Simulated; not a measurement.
Correlation energies of C$_{4}$H$_{7}$Cl (`CC(C)=CCl`) by basis set

```xyz
12

C    -0.3225    0.3349   -1.3116
C     0.1619    0.0006    0.0575
C    -0.8823   -0.3887    1.0559
C     1.4365    0.0286    0.4309
Cl    2.7545    0.4552   -0.5981
H    -1.0336    1.1663   -1.2696
H     0.4908    0.6070   -1.9819
H    -0.8599   -0.5164   -1.7419
H    -1.6126    0.4171    1.1830
H    -0.4520   -0.6179    2.0315
H    -1.4371   -1.2669    0.7099
H     1.7562   -0.2200    1.4343
```

Charge 0, multiplicity 1. The geometry is a stationary point of PBE0-D4/def2-TZVP. Frozen core, restricted reference, the Gaussian-basis code of the program. CBS rows extrapolate triple and quadruple zeta; past MP2 they add the triple-zeta difference.

```
     basis     HF (Eh)  MP2 corr.  CCSD corr.       (T)  CCSD(T) total
def2-TZVPP           ?          ?    -0.91765  -0.04047              ?
def2-QZVPP  -615.12122          ?           –         –              –
 CBS(def2)  -615.12396   -0.97444           ?     as TZ              ?
```

Task: Fill in the withheld values. (Estimate.)

Result: The calculation gave: def2-TZVPP HF (Eh): -615.10129; def2-TZVPP MP2 corr.: -0.86655; def2-TZVPP CCSD(T) total: -616.05941; def2-QZVPP MP2 corr.: -0.92853; CBS(def2) CCSD corr.: -1.02554; CBS(def2) CCSD(T) total: -616.18997.

Wall times of runs on this molecule (12 atoms): PBE0-D4/def2-TZVPP single point, 3.1 s; PBE0-D4/def2-TZVP relaxation, 23 s; MP2/def2-QZVPP single point, 25 s; CCSD(T)/def2-TZVPP single point, 2.8 min. They ran on 4 threads of Arm Neoverse V2. The hosts were shared, and the program was a development build.
